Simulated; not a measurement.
α-N2 was calculated with RPBE (plane waves, PAW).

Settings: plane-wave cutoff 520 eV, 6×6×6 k mesh, Fermi–Dirac smearing 0.01 eV, scalar-relativistic PAW data made under PBE.

Properties against volume:

Shape and atoms are relaxed at each volume.

| V (Å³/atom) | P (GPa) | direct gap at Γ (eV) | smallest gap on the k mesh (eV) |
|---|---|---|---|
| 31.867 | 0.03 | 7.742 | 7.735 |
| 32.531 | 0.01 | 7.756 | 7.750 |
| 33.195 | -0.02 | 7.768 | 7.763 |
| 33.859 | -0.03 | 7.781 | 7.776 |
| 34.523 | -0.04 | 7.792 | 7.788 |

A straight line through the gaps at Γ against ln V gives a volume deformation potential dE_g(Γ)/d ln V of 0.6 eV: the gap at Γ narrows under compression.

Note: the relaxed cell lies far above the published volume of this molecular solid, so all rows describe a strongly expanded crystal, and the minimum is shallow; the cell comes from a level without a dispersion term, which matters for the spacing of layers, chains or molecules; the bulk modulus comes from volumes at which shape and atoms were relaxed.

The program is a quantum-chemistry and plane-wave code.
